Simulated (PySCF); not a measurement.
Molecule: ethyl vinyl ether (SMILES C=COCC).

Bonds (- single, = double, # triple, : aromatic): C1=C2 1.339 Å, C2-O3 1.340 Å, O3-C4 1.409 Å, C4-C5 1.508 Å. C1 carries H6, H7; C2 carries H8; C4 carries H9, H10; C5 carries H11, H12, H13. H6 is cis to O3; H7 is trans to O3.

Geometry PBE0-D3(BJ)/def2-SVP throughout; GIAO in PySCF 2.14.0 with density-fitted response routines, gas phase, one conformer, non-relativistic; equivalent atoms averaged; functional PBE0.

For orientation, pcSseg-0 gives these shifts δ (against TMS, H2O at the same level): C2 165.6, C1 94.8, C4 64.5, C5 18.0, O3 138.8, H8 6.90, H7 4.03, H6 4.09, H11/H12/H13 1.66 ppm.

A run gave: C2 144.2, C1 81.0, C4 58.6, C5 15.3, O3 111.2, H8 6.59, H7 3.71, H6 3.85, H11/H12/H13 1.28 ppm (shifts δ (against TMS, H2O at the same level)).

Which basis set was used in that run?
A. 6-31G*
B. 6-31G
C. pcSseg-1
D. cc-pVDZ

## Answers

A. C2 tells them apart best: 6-31G* gives 144.2, 6-31G gives 147.3, pcSseg-1 gives 159.2, cc-pVDZ gives 149.5 ppm.

Cost: 5 timed runs behind this (inputs of 13 atoms) took 5 to 14 s of wall time each (median 6.8 s), on one thread of Arm Neoverse N1 (where recorded). For example: PBE0/6-31G NMR shielding, 5 s; PBE0/cc-pVDZ NMR shielding, 14 s. This isn't a like-for-like benchmark. Some hosts were shared, so the times are rough.
